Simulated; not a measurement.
Input (HF/aug-cc-pVTZ):

Input:
```yaml
crystal:
  periodic: [false, false, false]
  atoms:
    - {symbol: C, position_ang: [0.00294306, 1.39046446, 0.00403829]}
    - {symbol: C, position_ang: [1.20564233, 0.69266801, 0.00734657]}
    - {symbol: C, position_ang: [1.20269927, -0.69779645, 0.00330827]}
    - {symbol: C, position_ang: [-0.00294306, -1.39046446, -0.00403829]}
    - {symbol: C, position_ang: [-1.20564233, -0.69266801, -0.00734657]}
    - {symbol: C, position_ang: [-1.20269927, 0.69779645, -0.00330827]}
    - {symbol: H, position_ang: [0.00523441, 2.47302785, 0.00718236]}
    - {symbol: H, position_ang: [2.14431017, 1.23195330, 0.01306633]}
    - {symbol: H, position_ang: [2.13907575, -1.24107455, 0.00588397]}
    - {symbol: H, position_ang: [-0.00523441, -2.47302785, -0.00718236]}
    - {symbol: H, position_ang: [-2.14431017, -1.23195330, -0.01306633]}
    - {symbol: H, position_ang: [-2.13907575, 1.24107455, -0.00588397]}
basis:
  gaussian:
    orbitals: aug-cc-pVTZ
hamiltonian:
  xc: hf
total_charge: 1
magnetization: {spin_polarized: true, initial_magnetization: 1}
```

Output:

```
WARN dft: RAYON_NUM_THREADS=4 ignored (pool sized by the plan → 4); use --threads N
Functional definition: HF
integrals: 0.51 GiB planned
1854 factors; their error is unknown
mean field: 4.13 GiB planned
mean field evaluation 1: about -6265.6098 eV, gradient 3.4e1 eV
mean field evaluation 2: about -6270.7830 eV, gradient 1.4e1 eV
mean field evaluation 4: about -6271.8998 eV, gradient 1.1e0 eV
mean field evaluation 8: about -6271.9851 eV, gradient 4.0e-1 eV
mean field evaluation 16: about -6271.9856 eV, gradient 9.5e-5 eV
mean field evaluation 32: about -6271.9168 eV, gradient 5.2e-2 eV
mean field evaluation 64: about -6271.9810 eV, gradient 1.5e-1 eV
mean field evaluation 96: about -6271.8952 eV, gradient 1.0e0 eV
mean field evaluation 128: about -6271.9856 eV, gradient 2.4e-3 eV
mean field -6271.98563693 eV, -230.4912208524 hartree, gradient 1.7e-5 eV, S^2 0.870233; 3 other end points of the search recorded, 0 dependent functions left out
reference -6271.98563693 eV, -230.4912208524 hartree; 21, 20 occupied and 393, 394 virtual orbitals, 1854 factors
Total energy: -6271.98563693 eV, -230.4912208524 hartree
```

The determinant is spin-contaminated: <S^2> is 0.87 against 0.75 for a pure state.
